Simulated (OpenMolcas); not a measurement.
# AlHCl2 (SMILES [H][Al]([Cl])[Cl]) at 6 levels

Wanted: a comparison of 6 runs (HF/STO-3G, M06-2X/STO-3G, UB3LYP/STO-3G, r2SCAN/STO-3G, MP2/STO-3G, CISD/STO-3G) of AlHCl2. 

The results are computed with OpenMolcas 26.06.

2 further runs of the same task are left out: 1 for a known fault of the program, 1 set aside as unsound or not needed.

### 1 The structure to begin with

AlHCl2: 4 atoms, total charge 0, spin state singlet. As SMILES, `[H][Al]([Cl])[Cl]`. One bond was lengthened or shortened from a relaxed shape.

Bond lengths: Al1–Cl2 2.528 Å, Al1–Cl3 2.023 Å, Al1–H4 1.522 Å. Angles: Cl2–Al1–Cl3 124.1°, Cl2–Al1–H4 118.0°, Cl3–Al1–H4 117.9°.

### 2 The energy at HF/STO-3G (run 1)

File job.input:

```
>>> EXPORT MOLCAS_PRINT=2

&GATEWAY
 BasLib
 $CurrDir
 Coord
 4
 angstrom
 Al      -0.552669      -0.055174      -0.004095
 Cl       1.971850      -0.182600       0.014280
 Cl      -1.600599       1.675376      -0.019505
 H       -1.333329      -1.361144      -0.001695
 Basis
 STO-3G
 Group
 NoSym

&SEWARD

&SCF
 Thresholds
 1e-10 1e-07 1e-07 1e-05
 PrOrbitals
 1 1
```

The basis set STO-3G is read from a file made from the Basis Set Exchange's data (not shown).

On the command line:

```
$ export MOLCAS_MEM=1860
$ pymolcas job.input > job.log
```

Output:

```text
--- Start Module: gateway ---
[...]
--- Stop Module: gateway /rc=_RC_ALL_IS_WELL_ ---
--- Start Module: seward ---
[...]
      Basis functions           28
--- Stop Module: seward /rc=_RC_ALL_IS_WELL_ ---
--- Start Module: scf ---
[...]
       Convergence after  10 Iterations
[...]
::    Total SCF energy                              -1148.8761553207
[...]
      Total spin, S                                     0.0000000000
[...]
      Total electronic charge=   48.000000
      Total            charge=   -0.000000
[...]
      Dipole Moment (debye):
      Origin of the operator (angstrom)=   -0.0334    0.5038   -0.0030
                   X= -3.1092E+00               Y= -1.6016E+00               Z= -1.7671E-02           Total=  3.4975E+00
      Quadrupole Moment (debye*angstrom):
[...]
--- Stop Module: scf /rc=_RC_ALL_IS_WELL_ ---
[...]
```

It took 1.7 s on 1 thread of Arm Neoverse V1, shared host; peak memory 0.37 GiB.

### 3 The energy at M06-2X/STO-3G (run 2)

File job.input:

```
&GATEWAY
 BASLIB=$CurrDir
 COORD
 4
 angstrom
 Al      -0.552669      -0.055174      -0.004095
 Cl       1.971850      -0.182600       0.014280
 Cl      -1.600599       1.675376      -0.019505
 H       -1.333329      -1.361144      -0.001695
 BASIS=STO-3G
 GROUP=NoSym

&SEWARD
 GRIDINPUT
 Grid=UltraFine
 End of Grid

&SCF
 KSDFT=M062X
 THRESHOLDS=1e-10 1e-07 1e-07 1e-05
 PRORBITALS=1 1
```

The basis set STO-3G is read from a file made from the Basis Set Exchange's data (not shown).

On the command line:

```
$ export MOLCAS_MEM=1860
$ pymolcas job.input > job.log
```

Output:

```text
--- Start Module: gateway ---
[...]
--- Stop Module: gateway /rc=_RC_ALL_IS_WELL_ ---
--- Start Module: seward ---
[...]
      Basis functions           28
--- Stop Module: seward /rc=_RC_ALL_IS_WELL_ ---
--- Start Module: scf ---
[...]
       Convergence after  12 Iterations
[...]
::    Total KS-DFT energy                           -1150.6405411457
[...]
      Total spin, S                                     0.0000000000
[...]
      Total electronic charge=   48.000000
      Total            charge=   -0.000000
[...]
      Dipole Moment (debye):
      Origin of the operator (angstrom)=   -0.0334    0.5038   -0.0030
                   X= -2.8395E+00               Y= -1.4389E+00               Z= -1.6037E-02           Total=  3.1833E+00
      Quadrupole Moment (debye*angstrom):
[...]
--- Stop Module: scf /rc=_RC_ALL_IS_WELL_ ---
[...]
```

It took 5.1 s on 1 thread of Arm Neoverse V1, shared host; peak memory 0.37 GiB.

Runs 3 to 4 aren't shown in full; the table further down has their settings and results.

### 4 The energy at MP2/STO-3G (run 5)

File job.input:

```
&GATEWAY
 BasLib = $CurrDir
 Coord
 4
 angstrom
 Al      -0.552669      -0.055174      -0.004095
 Cl       1.971850      -0.182600       0.014280
 Cl      -1.600599       1.675376      -0.019505
 H       -1.333329      -1.361144      -0.001695
 Basis = STO-3G
 Group = NoSym

&SEWARD

&SCF
 Thresholds = 1e-10 1e-07 1e-07 1e-05
 PrOrbitals = 1 1

&MBPT2
 Frozen = 15
```

The basis set STO-3G is read from a file made from the Basis Set Exchange's data (not shown).

On the command line:

```
$ export MOLCAS_MEM=1860
$ pymolcas job.input > job.log
```

Output:

```text
--- Start Module: gateway ---
[...]
--- Stop Module: gateway /rc=_RC_ALL_IS_WELL_ ---
[...]
      Basis functions           28
[...]
--- Start Module: scf ---
[...]
       Convergence after  10 Iterations
[...]
::    Total SCF energy                              -1148.8761553207
[...]
      Total spin, S                                     0.0000000000
[...]
      Total electronic charge=   48.000000
      Total            charge=   -0.000000
[...]
      Dipole Moment (debye):
      Origin of the operator (angstrom)=   -0.0334    0.5038   -0.0030
                   X= -3.1092E+00               Y= -1.6016E+00               Z= -1.7671E-02           Total=  3.4975E+00
      Quadrupole Moment (debye*angstrom):
[...]
--- Stop Module: scf /rc=_RC_ALL_IS_WELL_ ---
--- Start Module: mbpt2 ---
[...]
WARNING!
Default frozen orbitals as non valence orbitals is overwritten by user input.
Default values:  12
[...]
       Reference weight ( Cref**2 )         =        0.97775
::    Total MBPT2 energy                            -1148.9113020093
[...]
      Total MBPT2 calculations                           0.04      0.04
--- Stop Module: mbpt2 /rc=_RC_ALL_IS_WELL_ ---
[...]
```

It took 1.8 s on 1 thread of Arm Neoverse V1, shared host; peak memory 0.37 GiB.

### 5 A single-point energy at CISD/STO-3G (run 6)

File job.inp:

```
* AlCl2H CISD

&GATEWAY
  BasLib
  $CurrDir
  Coord
  4
  angstrom
  Al      -0.552669      -0.055174      -0.004095
  Cl       1.971850      -0.182600       0.014280
  Cl      -1.600599       1.675376      -0.019505
  H       -1.333329      -1.361144      -0.001695
  Basis
  STO-3G
  Group
  NoSym

&SEWARD

&SCF
  Thresholds
  1e-10 1e-07 1e-07 1e-05
  PrOrbitals
  1 1

&MOTRA
  Frozen
  15

&GUGA
  Electrons
  18
  Spin
  1
  Inactive
  9
  Active
  0
  CIAll
  1

&CPF
  SDCI
```

The basis set STO-3G is read from a file made from the Basis Set Exchange's data (not shown).

On the command line:

```
$ export MOLCAS_MEM=1860
$ pymolcas job.inp > job.log
```

Output:

```text
--- Start Module: gateway ---
[...]
--- Stop Module: gateway /rc=_RC_ALL_IS_WELL_ ---
[...]
      Basis functions           28
[...]
       Convergence after  10 Iterations
[...]
::    Total SCF energy                              -1148.8761553207
[...]
      Total spin, S                                     0.0000000000
[...]
      *** WARNING: Default frozen orbitals is overwritten by user input.
      *** Default values:  12
[...]
--- Start Module: guga ---
[...]
--- Stop Module: guga /rc=_RC_ALL_IS_WELL_ ---
--- Start Module: cpf ---
[...]
      Active orbitals                            0       0
[...]
      Spin quantum number                      0.0
[...]
     FINAL CI ENERGY         -1148.92311413
     FINAL CORRELATION ENERGY   -0.04695881  REFERENCE ENERGY   -1148.87615532
[...]
     REL. CI ENERGY          -1148.92311413
[...]
      Total electronic charge=   48.000000
      Total            charge=   -0.000000
[...]
      Dipole Moment (debye):
      Origin of the operator (angstrom)=   -0.0334    0.5038   -0.0030
                   X= -2.6666E+00               Y= -1.4437E+00               Z= -1.4896E-02           Total=  3.0324E+00
      Quadrupole Moment (debye*angstrom):
[...]
--- Stop Module: cpf /rc=_RC_ALL_IS_WELL_ ---
[...]
```

Wall time 1.9 s (1 thread of Arm Neoverse V1, shared host); peak memory 0.37 GiB.

### 6 The series

```csv
run,level,integration grid,scramble,energy (Eh),dipole moment (D) of the reference,HOMO energy (eV),LUMO energy (eV),wall time
1,HF/STO-3G,–,–,-1148.876155,3.50,-9.05,4.92,1.7 s
2,M06-2X/STO-3G,UltraFine,–,-1150.640541,3.18,-6.91,1.85,5.1 s
3,UB3LYP/STO-3G,UltraFine,0.25,-1150.587388,3.01,-5.25,0.80,6.9 s
4,r2SCAN/STO-3G,UltraFine,–,-1150.553362,3.05,-4.35,0.39,5.4 s
5,MP2/STO-3G,–,–,-1148.911302,3.50,-9.05,4.92,1.8 s
6,CISD/STO-3G,–,–,-1148.923114,3.50,-9.05,4.92,1.9 s
```

### 7 Results

```
                                           quantity           value
                                run 6: total energy  -1148.92311 Eh
          run 6: dipole moment (mean-field density)          3.50 D
         run 6: HOMO energy (Hartree–Fock orbitals)        -9.05 eV
         run 6: LUMO energy (Hartree–Fock orbitals)         4.92 eV
       run 6: HOMO–LUMO gap (Hartree–Fock orbitals)        13.97 eV
run 6: correlation energy (15 core orbitals frozen)       -47.0 mEh
```

**Reading.** Below the HF energy at the same shape and in the same basis (STO-3G): MP2 -35.1 mEh; CISD -47.0 mEh. Over runs 1, 2, 3, 4 the dipole moment (its size) runs from 3.01 D (UB3LYP/STO-3G) to 3.50 D (HF/STO-3G). Over runs 1, 2, 3, 4 the HOMO–LUMO gap runs from 4.74 eV (r2SCAN/STO-3G) to 13.97 eV (HF/STO-3G). Exact exchange widens orbital gaps. Totals of different functionals can't be ranked against each other. In runs 1, 2, 3, 4, 5, 6 the basis is minimal, so the values are rough. All runs together took 23 s, the longest 6.9 s.
